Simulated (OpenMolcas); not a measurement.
# AlH3 (SMILES [H][Al]([H])[H]): levels of theory compared

We compute a comparison of 3 runs (UHF/3-21G, PBE/3-21G, UPBE/3-21G) of AlH3. 

Program for the calculation: OpenMolcas 26.06.

**1. The molecule**

AlH3 has 4 atoms, charge 0, and is taken as a singlet. As SMILES, `[H][Al]([H])[H]`. The Al1–H4 distance was set to 2.718 Å, away from the relaxed value. At this shape a bond of the SMILES string is far longer than usual.

Bond lengths: Al1–H2 1.553 Å, Al1–H3 1.553 Å. Angles: H2–Al1–H3 120.0°.

**2. The energy at UHF/3-21G (run 1)**

run.input

```
&gateway
 baslib=$CurrDir
 coord
 4
 angstrom
 Al       0.602110       0.996948      -0.003325
 H        2.154770       0.966448       0.011265
 H       -0.147690       2.356808      -0.022465
 H       -0.802830      -1.329300       0.004480
 basis=3-21G
 group=NoSym

&seward

&scf
 uhf
 thresholds=1e-10 1e-07 1e-07 1e-05
 scramble=0.25
 prorbitals=1 1
```

The basis set 3-21G is read from a file made from the Basis Set Exchange's data (not shown).

On the command line:

```
export MOLCAS_MEM=1860
pymolcas run.input > run.log
```

The program printed:

```text
--- Start Module: gateway ---
[...]
--- Stop Module: gateway /rc=_RC_ALL_IS_WELL_ ---
--- Start Module: seward ---
[...]
      Basis functions           19
--- Stop Module: seward /rc=_RC_ALL_IS_WELL_ ---
--- Start Module: scf ---
[...]
       Convergence after  22 Iterations
[...]
::    Total SCF energy                               -242.1956577838
[...]
      Total spin, S                                     0.4415903679
[...]
      Total electronic charge=   16.000000
      Total            charge=   -0.000000
[...]
      Dipole Moment (debye):
      Origin of the operator (angstrom)=    0.5819    0.9635   -0.0032
                   X=  1.9541E-01               Y=  3.2362E-01               Z= -1.0073E-03           Total=  3.7805E-01
      Quadrupole Moment (debye*angstrom):
[...]
--- Stop Module: scf /rc=_RC_ALL_IS_WELL_ ---
[...]
```

Run time: 1.9 s. Hardware: 1 thread of Arm Neoverse V1, shared host; peak memory 0.37 GiB.

**3. A single-point energy at PBE/3-21G (run 2)**

run.input

```
* AlH3 Kohn-Sham DFT
>>> EXPORT MOLCAS_PRINT=2

&GATEWAY
  BASLIB = $CurrDir
  COORD
  4
  angstrom
  Al       0.602110       0.996948      -0.003325
  H        2.154770       0.966448       0.011265
  H       -0.147690       2.356808      -0.022465
  H       -0.802830      -1.329300       0.004480
  BASIS = 3-21G
  GROUP = NoSym

&SEWARD
  GRIDINPUT
  Grid=UltraFine
  End of Grid

&SCF
  KSDFT = PBE
  THRESHOLDS = 1e-10 1e-07 1e-07 1e-05
  PRORBITALS = 1 1
```

The basis set 3-21G is read from a file made from the Basis Set Exchange's data (not shown).

On the command line:

```
export MOLCAS_MEM=1860
pymolcas run.input > run.log
```

The program printed:

```text
--- Start Module: gateway ---
[...]
--- Stop Module: gateway /rc=_RC_ALL_IS_WELL_ ---
--- Start Module: seward ---
[...]
      Basis functions           19
--- Stop Module: seward /rc=_RC_ALL_IS_WELL_ ---
--- Start Module: scf ---
[...]
       Convergence after  12 Iterations
[...]
::    Total KS-DFT energy                            -242.5940155972
[...]
      Total spin, S                                     0.0000000000
[...]
      Total electronic charge=   16.000000
      Total            charge=   -0.000000
[...]
      Dipole Moment (debye):
      Origin of the operator (angstrom)=    0.5819    0.9635   -0.0032
                   X=  9.0147E-01               Y=  1.4926E+00               Z= -4.9247E-03           Total=  1.7437E+00
      Quadrupole Moment (debye*angstrom):
[...]
--- Stop Module: scf /rc=_RC_ALL_IS_WELL_ ---
[...]
```

It took 3.9 s on 1 thread of Arm Neoverse V1, shared host; peak memory 0.37 GiB.

**4. The energy at UPBE/3-21G (run 3)**

run.input

```
&GATEWAY
 BasLib=$CurrDir
 Coord
 4
 angstrom
 Al       0.602110       0.996948      -0.003325
 H        2.154770       0.966448       0.011265
 H       -0.147690       2.356808      -0.022465
 H       -0.802830      -1.329300       0.004480
 Basis=3-21G
 Group=NoSym

&SEWARD
 GridInput
 Grid=UltraFine
 End of Grid

&SCF
 UHF
 KSDFT=PBE
 Thresholds=1e-10 1e-07 1e-07 1e-05
 Scramble=0.25
 PrOrbitals=1 1
```

The basis set 3-21G is read from a file made from the Basis Set Exchange's data (not shown).

On the command line:

```
export MOLCAS_MEM=1860
pymolcas run.input > run.log
```

The program printed:

```text
--- Start Module: gateway ---
[...]
--- Stop Module: gateway /rc=_RC_ALL_IS_WELL_ ---
--- Start Module: seward ---
[...]
      Basis functions           19
--- Stop Module: seward /rc=_RC_ALL_IS_WELL_ ---
--- Start Module: scf ---
[...]
       Convergence after  16 Iterations
[...]
::    Total KS-DFT energy                            -242.5940155972
[...]
      Total spin, S                                    -0.0000000000
[...]
      Total electronic charge=   16.000000
      Total            charge=   -0.000000
[...]
      Dipole Moment (debye):
      Origin of the operator (angstrom)=    0.5819    0.9635   -0.0032
                   X=  9.0147E-01               Y=  1.4926E+00               Z= -4.9247E-03           Total=  1.7437E+00
      Quadrupole Moment (debye*angstrom):
[...]
--- Stop Module: scf /rc=_RC_ALL_IS_WELL_ ---
[...]
```

Wall time 6 s (1 thread of Arm Neoverse V1, shared host); peak memory 0.37 GiB.

**5. Overview of the runs**

| run | level | scramble | integration grid | energy (Eh) | dipole moment (D) | HOMO energy (eV) | LUMO energy (eV) | wall time |
| --- | --- | --- | --- | --- | --- | --- | --- | --- |
| 1 | UHF/3-21G | 0.25 | – | -242.195658 | 0.38 | -8.08 | 0.44 | 1.9 s |
| 2 | PBE/3-21G | – | UltraFine | -242.594016 | 1.74 | -5.68 | -3.00 | 3.9 s |
| 3 | UPBE/3-21G | 0.25 | UltraFine | -242.594016 | 1.74 | -5.68 | -3.00 | 6 s |

**6. What came out**

```
            quantity          value
 run 3: total energy  -242.59402 Eh
run 3: dipole moment         1.74 D
  run 3: HOMO energy       -5.68 eV
  run 3: LUMO energy       -3.00 eV
run 3: HOMO–LUMO gap        2.68 eV
```

**Reading.** The dipole moment (its size) runs from 0.38 D (UHF/3-21G) to 1.74 D (PBE/3-21G). The HOMO–LUMO gap runs from 2.68 eV (PBE/3-21G) to 8.52 eV (UHF/3-21G). Spin contamination of the reference: run 1 ⟨S²⟩ = 0.64. Where it is this large, the reference is a mixture of spin states, and values that rest on it are in doubt. All runs together took 12 s, the longest 6 s.
